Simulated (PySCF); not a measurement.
HOMO–LUMO gap of the Kohn–Sham levels of organic and small non-metal molecules, at PBE and at CAM-B3LYP.

Values in eV, from PySCF. Where two bases are given, the first is that of PBE. CAM-B3LYP is a level with its own limits.

```
system                          basis   PBE  CAM-B3LYP  PBE − CAM-B3LYP
--------------------------  ---------  ----  ---------  ---------------
acetonitrile singlet        def2-TZVP  7.86      12.45            -4.59
C=Cc1ccc(OCCO)cc1 singlet    def2-SVP  3.51       7.54            -4.03
COCOC(=O)C(C)C singlet       def2-SVP  5.22      10.74            -5.51
[CH]F singlet               def2-TZVP  1.61       7.29            -5.69
diglyme singlet              def2-SVP  6.32      11.14            -4.83
ethylamine singlet          def2-TZVP  5.61      10.13            -4.52
water singlet               def2-TZVP  6.91      12.01            -5.11
CC(C)C(=O)OCCO singlet       def2-SVP  5.16      10.69            -5.52
COC(C)=O singlet            def2-TZVP  5.52      11.06            -5.53
C1CS1 singlet               def2-TZVP  4.50       9.24            -4.74
C=CCCc1cccs1 singlet         def2-SVP  4.41       8.69            -4.28
Cc1ccsc1-c1ccccc1F singlet   def2-SVP  3.59       7.57            -3.98
CC(C)/C=C\C#N singlet       def2-TZVP  4.54       9.02            -4.48
CC(C)c1ccccc1O singlet       def2-SVP  4.45       8.75            -4.29
c1ccc(Sc2ccco2)cc1 singlet   def2-SVP  3.70       7.90            -4.20
C#C/C=C\S singlet           def2-TZVP  3.56       7.73            -4.17
C#Cc1cccc(F)c1 singlet      def2-TZVP  3.99       8.03            -4.03
```

The mean difference from CAM-B3LYP is -4.68 eV (median -4.52) and the mean absolute one 4.68 eV (median 4.52); PBE lies above in 0 and below in 17 of 17 cases. It is closest for Cc1ccsc1-c1ccccc1F singlet (-3.98), C=Cc1ccc(OCCO)cc1 singlet (-4.03), C#Cc1cccc(F)c1 singlet (-4.03) and furthest off for [CH]F singlet (-5.69), COC(C)=O singlet (-5.53), CC(C)C(=O)OCCO singlet (-5.52).
